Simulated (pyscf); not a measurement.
Structures and frequencies: ωB97X-D3(BJ)/def2-SVP in PySCF.

Task: O=VH(F)–F + hydrogen fluoride (HF) → O=V(F)(F)–F + hydrogen (H₂)
Surface: singlet. Broken: H–V, F–H. Formed: F–V, H–H. Give ΔE‡ and ΔE from ωB97M-D3(BJ)/def2-TZVP, relative to the separated reactants.

Result: ΔE‡ = 9.2 kcal/mol, ΔE = -28.0 kcal/mol. Zero-point energy shifts the barrier by +0.4 kcal/mol. It is a four-centre exchange, with an imaginary mode of 966i cm⁻¹. At the saddle there is also a short H–V contact that neither side keeps. This is the saddle that the search found; another between the same sides may lie lower.
